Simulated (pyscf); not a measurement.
Structures and frequencies: ωB97X-D3(BJ)/def2-SVP in PySCF.

Question: Estimate by transition-state theory the rate constant of H₂N–Mo(F)(F)(F)(F)–F (SMILES [NH2][Mo]([F])([F])([F])([F])[F]) + H₂ (SMILES [H][H]) → F–MoH(F)(F)(F)–F (SMILES [F][MoH]([F])([F])([F])[F]) + NH₃ (SMILES N) (singlet surface; Mo–N, H–H broken, H–Mo, H–N formed) at 600 K, with ωB97M-D3(BJ)/def2-TZVP energies (ideal gas, 1 atm, RRHO with modes under 100 cm⁻¹ raised to 100, one conformer, R ln 2 for chiral ones without a mode under 150 cm⁻¹; no tunnelling).

Answer: The electronic barrier is 35.1 kcal/mol and the thermal terms add +21.7, so ΔG‡ = 56.8 kcal/mol. With k_BT/h = 1.25e+13 s⁻¹ and RT = 1.192 kcal/mol, and a volume of 8.18e-20 cm³ per molecule at 1 atm, k = 2.0e-27 cm³ molecule⁻¹ s⁻¹. Wigner's tunnelling factor for 1211i cm⁻¹ would be 1.35. A shift of 1 kcal/mol in the barrier changes k by a factor 2.3. On the product side the descent ends in an adduct with a Mo–N contact, 28.5 kcal/mol under the separated species and 47.6 kcal/mol under the saddle at ωB97X-D3(BJ)/def2-TZVP. What is counted as broken (Mo–N) persists as a longer contact in the product adduct; parting that adduct is a step of its own. At the saddle there is also a short H–Mo contact that neither side keeps. One saddle was located; it need not be the lowest between these sides. Elements past Kr carry the def2 core potentials, without spin-orbit coupling.
